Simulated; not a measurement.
# Nudged elastic band run: H4OSi

Input file:

```yaml
crystal:
  periodic: [false, false, false]
  atoms:
    - { symbol: Si, position_ang: [0.299091, -0.020775, 0.075065] }
    - { symbol: O, position_ang: [0.607513, -0.113556, 1.731828] }
    - { symbol: H, position_ang: [-0.1778, -0.170688, 2.287315] }
    - { symbol: H, position_ang: [1.64065, 0.05451, -0.571884] }
    - { symbol: H, position_ang: [-0.506791, 1.195509, -0.278176] }
    - { symbol: H, position_ang: [-0.442162, -1.2264, -0.425546] }
basis:
  gaussian: { orbitals: cc-pVDZ }
hamiltonian:
  xc: pbe0
neb:
  order_check: false
  images: 5
  f_tol: 0.05
  max_iterations: 60
  final_atoms:
    - { symbol: Si, position_ang: [0.03853383, 0.19567298, -0.74062528] }
    - { symbol: O, position_ang: [0.95381792, 0.16017017, 1.14620154] }
    - { symbol: H, position_ang: [0.39901052, -0.32652386, 1.77283328] }
    - { symbol: H, position_ang: [1.78223525, -0.33615778, 1.08421157] }
    - { symbol: H, position_ang: [-1.02839584, 1.1120819, -0.12211628] }
    - { symbol: H, position_ang: [-0.72470069, -1.0866434, -0.32190283] }
  initial_path:
    images:
      - { positions_ang: [[0.299091, -0.020775, 0.075065], [0.607513, -0.113556, 1.731828], [-0.1778, -0.170688, 2.287315], [1.64065, 0.05451, -0.571884], [-0.506791, 1.195509, -0.278176], [-0.442162, -1.2264, -0.425546]] }
      - { positions_ang: [[0.20015301, -0.01379887, 0.04966835], [0.74930913, -0.07583606, 1.6782743], [-0.07795245, -0.20770592, 2.15947781], [1.63700572, 0.03628181, -0.27257848], [-0.56549017, 1.19426584, -0.3488972], [-0.52252424, -1.21460679, -0.44734279]] }
      - { positions_ang: [[0.10121503, -0.00682275, 0.0242717], [0.89110526, -0.03811613, 1.62472061], [0.0218951, -0.24472385, 2.03164062], [1.63336144, 0.01805362, 0.02672705], [-0.62418935, 1.19302268, -0.4196184], [-0.60288648, -1.20281358, -0.46913957]] }
      - { positions_ang: [[0.00227704, 0.00015338, -0.00112495], [1.03290138, -0.00039619, 1.57116691], [0.12174265, -0.28174177, 1.90380342], [1.62971716, -0.00017457, 0.32603257], [-0.68288852, 1.19177953, -0.4903396], [-0.68324872, -1.19102037, -0.49093636]] }
      - { positions_ang: [[0.01436264, 0.06532658, -0.24762506], [1.00654023, 0.05312593, 1.42951179], [0.21416528, -0.29666914, 1.86014671], [1.68055652, -0.11216897, 0.57875891], [-0.79805762, 1.16521365, -0.36759849], [-0.69706604, -1.15622805, -0.43459185]] }
      - { positions_ang: [[0.02644824, 0.13049978, -0.49412517], [0.98017907, 0.10664805, 1.28785666], [0.3065879, -0.3115965, 1.81648999], [1.73139589, -0.22416338, 0.83148524], [-0.91322673, 1.13864777, -0.24485738], [-0.71088337, -1.12143572, -0.37824734]] }
      - { positions_ang: [[0.03853383, 0.19567298, -0.74062528], [0.95381792, 0.16017017, 1.14620154], [0.39901052, -0.32652386, 1.77283328], [1.78223525, -0.33615778, 1.08421157], [-1.02839584, 1.1120819, -0.12211628], [-0.72470069, -1.0866434, -0.32190283]] }
```

Command:

```bash
$ dft run input.yaml --threads 1 --pin off --max-ram 2048MiB --backend cpu --events-out ev --progress --plain --runs-dir out
```

Output, in part (warnings, iteration lines, the closing report on the highest movable image, with atoms numbered from 0):

```
NEB end point (image 0): max|allowed force component| = 1.511e-2 eV/Å (the criterion of neb.relax_end_points is 1.000e-2)
NEB end point (image 6): max|allowed force component| = 2.988e-2 eV/Å (the criterion of neb.relax_end_points is 1.000e-2)
NEB iter   1: max|band force component| = 5.178e0 eV/Å  barrier→ = 4.6278 eV  barrier← = 2.5210 eV  Δτ_max = 0.1911 Å  (152 SCF iters)
NEB iter   2: max|band force component| = 2.843e0 eV/Å  barrier→ = 3.5399 eV  barrier← = 1.4331 eV  Δτ_max = 0.1919 Å  (126 SCF iters)
NEB iter   3: max|band force component| = 1.366e0 eV/Å  barrier→ = 3.1202 eV  barrier← = 1.0133 eV  Δτ_max = 0.1938 Å  (127 SCF iters)
NEB iter   4: max|band force component| = 8.235e-1 eV/Å  barrier→ = 2.9817 eV  barrier← = 0.8748 eV  Δτ_max = 0.1920 Å  (129 SCF iters)
NEB iter   5: max|band force component| = 7.665e-1 eV/Å  barrier→ = 2.9023 eV  barrier← = 0.7955 eV  Δτ_max = 0.1957 Å  (120 SCF iters)
NEB iter   6: max|band force component| = 8.137e-1 eV/Å  barrier→ = 2.7570 eV  barrier← = 0.6502 eV  Δτ_max = 0.0999 Å  (129 SCF iters)
NEB iter   7: max|band force component| = 7.009e-1 eV/Å  barrier→ = 2.5841 eV  barrier← = 0.4773 eV  Δτ_max = 0.0986 Å  (119 SCF iters)
NEB iter   8: max|band force component| = 9.084e-1 eV/Å  barrier→ = 2.4884 eV  barrier← = 0.3816 eV  CI = image 4  Δτ_max = 0.1952 Å  (118 SCF iters)
NEB iter   9: max|band force component| = 1.266e0 eV/Å  barrier→ = 2.6229 eV  barrier← = 0.5161 eV  CI = image 4  Δτ_max = 0.2000 Å  (117 SCF iters)
NEB iter  10: max|band force component| = 1.829e0 eV/Å  barrier→ = 3.1544 eV  barrier← = 1.0476 eV  CI = image 4  Δτ_max = 0.0990 Å  (118 SCF iters)
NEB iter  11: max|band force component| = 1.470e0 eV/Å  barrier→ = 3.1324 eV  barrier← = 1.0255 eV  CI = image 4  Δτ_max = 0.1952 Å  (114 SCF iters)
NEB iter  12: max|band force component| = 2.706e0 eV/Å  barrier→ = 3.4091 eV  barrier← = 1.3023 eV  CI = image 4  Δτ_max = 0.0920 Å  (116 SCF iters)
NEB iter  13: max|band force component| = 2.214e0 eV/Å  barrier→ = 3.2589 eV  barrier← = 1.1521 eV  CI = image 4  Δτ_max = 0.1475 Å  (112 SCF iters)
NEB iter  14: max|band force component| = 7.729e-1 eV/Å  barrier→ = 3.0907 eV  barrier← = 0.9839 eV  CI = image 4  Δτ_max = 0.1148 Å  (118 SCF iters)
NEB iter  15: max|band force component| = 1.733e-1 eV/Å  barrier→ = 3.1238 eV  barrier← = 1.0170 eV  CI = image 4  Δτ_max = 0.0676 Å  (112 SCF iters)
NEB iter  16: max|band force component| = 1.207e-1 eV/Å  barrier→ = 3.1097 eV  barrier← = 1.0029 eV  CI = image 4  Δτ_max = 0.0573 Å  (109 SCF iters)
NEB iter  17: max|band force component| = 8.837e-2 eV/Å  barrier→ = 3.1061 eV  barrier← = 0.9993 eV  CI = image 4  Δτ_max = 0.0165 Å  (110 SCF iters)
NEB iter  18: max|band force component| = 3.477e-2 eV/Å  barrier→ = 3.1056 eV  barrier← = 0.9987 eV  CI = image 4  Δτ_max = 0.0000 Å  (215 SCF iters)
Total energy: -9981.62296676 eV, -366.8178782413 hartree
Atom 0 at     0.162460     0.039757    -0.336700 Å, force    -0.029848    -0.002398     0.008814 eV/Å
Atom 1 at     0.681952     0.204402     1.527129 Å, force    -0.013794    -0.019601    -0.016083 eV/Å
Atom 2 at     0.584772    -0.661383     1.957582 Å, force     0.005954     0.009489     0.012222 eV/Å
Atom 3 at     1.512643     0.004767     0.535485 Å, force     0.023570     0.004456     0.002571 eV/Å
Atom 4 at    -0.712275     1.249510    -0.540271 Å, force     0.007022     0.010220    -0.004389 eV/Å
Atom 5 at    -0.809050    -1.118453    -0.324623 Å, force     0.007095    -0.002165    -0.003135 eV/Å
Dipole moment:     0.002821    -0.278766     0.141398 e Å
```

It converged. Beside the main top the profile has a ripple of under 15 meV (maxima at images 1, 4), which may be a very shallow well or noise. Neighbouring images differ by up to 2.0 eV, so the band resolves the path poorly. A vibrational analysis at the climbing image gives one clearly imaginary mode, 1464i cm⁻¹: a first-order saddle point. The orbitals stay closed-shell, which can raise the energy where a bond breaks towards radicals; this wasn't checked here.

Final band (atoms are numbered from 1 in the order of the input):

```tsv
image	path coordinate (Å)	energy (kJ/mol)	Si1–H4 (Å)	O2–H4 (Å)
0	0.00	0.0	1.49	2.53
1	0.64	2.5	1.50	2.61
2	1.27	1.3	1.50	2.58
3	1.91	108.1	1.48	2.00
4	2.54	299.6	1.61	1.31
5	3.24	211.3	2.31	0.97
6	3.94	203.3	2.58	0.97
```

Run time: 37 s on 1 thread of AMD EPYC 9R45 96-Core Processor (Zen 5), with other jobs on the host, peak memory 0.12 GiB.
